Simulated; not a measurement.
## Two structures, one formula

The two ends of one reaction step of C2H2ClF3, closed shell (PBE0-D4/def2-TZVP).

A:

F1  (-2.258, 1.022, -0.149)
C2  (0.386, -0.845, 0.130)
Cl3  (0.366, -1.879, -1.208)
F4  (-0.063, -1.381, 1.252)
C5  (0.823, 0.410, 0.123)
F6  (1.301, 0.968, -0.980)
H7  (0.844, 1.028, 1.011)
H8  (-1.399, 0.676, -0.179)
(Å)

B:

```tsv
atom	x (Å)	y (Å)	z (Å)
F1	-1.5665	-0.3947	-0.6180
C2	-0.4029	-0.5856	0.0113
Cl3	0.4831	-1.8723	-0.8102
F4	-0.6772	-0.9727	1.2670
C5	0.3911	0.7046	0.0825
F6	0.6945	1.1469	-1.1697
H7	1.3087	0.5260	0.6464
H8	-0.2307	1.4478	0.5907
```

Program: an electronic-structure code. Basis: def2-TZVPP. Cores are frozen in the correlated methods. B3LYP uses VWN-RPA correlation.

Question: Which structure is lower at CCSD(T), and by how much? (To be estimated.)

Answer: The calculation gives: B, by 1.099 eV (electronic energy, against the other). By their contacts, A is a complex of C₂HClF₂ (FC=C(F)Cl) + HF and B is C₂H₂ClF₃ (FCC(F)(F)Cl).

All methods give the same order:

```tsv
method	E(B) − E(A) (eV)
SPW92	-1.237
PBE-D4	-0.983
BLYP-D4	-0.860
r2SCAN-D4	-1.169
B97M-V	-1.158
PBE0-D4	-1.148
B3LYP-D4	-1.013
r2SCAN0-D4	-1.256
BHLYP-D4	-1.220
CAM-B3LYP-D4	-1.173
wB97X-V	-1.285
wB97M-V	-1.183
B2PLYP	-1.056
PBE-QIDH	-1.233
RPA on PBE	-1.120
HF	-1.321
MP2	-1.079
CCSD	-1.146
CCSD(T)	-1.099
```

The T1 diagnostic stays at or below 0.012.

For scale, one of the runs: CCSD(T)/def2-TZVPP, 225 basis functions, launched by `dft run in.yaml --threads 4 --pin off --events-out ev --progress --plain --max-ram 9574MiB`. The run took 2.5 min on 4 CPU threads of a Oxide Virtual Turin-like (shared host), with 4.1 GiB of host memory at its peak.
